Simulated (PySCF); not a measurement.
PySCF input:

```python
from pyscf import gto, scf, dft

mol = gto.M(
    atom='''
    C    -0.24585069   -0.34108038    1.22837570
    N    -0.18927909    0.50905008    0.02327978
    C     0.24394995   -0.21855779   -1.14733787
    H     0.75943835   -0.40606839    1.70778042
    H    -0.90844575    0.14663035    1.96438018
    H     0.42185334    1.33248557    0.10013528
    H     1.23256580   -0.71731054   -1.04485805
    H     0.30621961    0.45653183   -2.02146417
    H    -0.47527326   -1.01779037   -1.35515913
    ''',
    basis='def2-tzvpd',
    charge=-1,
    spin=0,
    verbose=4,
)

mf = dft.RKS(mol, xc='mn15').density_fit(auxbasis='def2-universal-jkfit')
mf.grids.level = 4
mf.conv_tol = 1e-9
mf.max_cycle = 100
mf.max_memory = 1500
mf.kernel()
if not mf.converged:
    mf = mf.newton()
    mf.kernel(mf.make_rdm1())
mf.analyze()
```

### Question
Predict the final energy.

### Answer
-134.36291 Eh (MN15/def2-TZVPD).
